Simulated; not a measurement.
Program: an electronic-structure code.

Input file:

```yaml
crystal:
  periodic: [false, false, false]
  atoms:
    - { symbol: B, position_ang: [-0.173661, -0.409995, -0.020826] }
    - { symbol: O, position_ang: [-0.477992, 0.140708, 1.18936] }
    - { symbol: H, position_ang: [-1.09917, -0.378783, 1.721567] }
    - { symbol: H, position_ang: [0.586311, 0.201733, -0.702221] }
    - { symbol: H, position_ang: [-0.664914, -1.453171, -0.339335] }
    - { symbol: F, position_ang: [0.772503, 2.504126, 1.329308] }
    - { symbol: H, position_ang: [0.270523, 1.717583, 1.470248] }
basis:
  gaussian: { orbitals: "6-31G*" }
hamiltonian:
  xc: b3lyp
neb:
  order_check: false
  images: 5
  f_tol: 0.05
  max_iterations: 8
  max_displacement: 0.5
  optimiser: lbfgs
  final_atoms:
    - { symbol: B, position_ang: [-0.173661, -0.409995, -0.020826] }
    - { symbol: O, position_ang: [-0.477992, 0.140708, 1.18936] }
    - { symbol: H, position_ang: [-1.09917, -0.378783, 1.721567] }
    - { symbol: H, position_ang: [0.586311, 0.201733, -0.702221] }
    - { symbol: H, position_ang: [-0.664914, -1.453171, -0.339335] }
    - { symbol: F, position_ang: [0.772503, 2.504126, 1.329308] }
    - { symbol: H, position_ang: [0.270523, 1.717583, 1.470248] }
  initial_path: idpp
```

Launched with:

```bash
$ dft run input.yaml --threads 1 --pin off --max-ram 2048MiB --backend cpu --events-out ev --progress --plain --runs-dir out
```

Task: What does the program answer?

Result: The program refused the input.

```
Error: invalid value for `neb.final_atoms`: is identical to crystal.atoms — the two endpoints must differ for a path to exist
```

Time and hardware: the B3LYP/6-31G* path search behind this (7 atoms in its input) lasted 0.03 s of wall time on one thread of Intel Xeon 6975P-C (Granite Rapids). The host was shared, and the program was a development build.
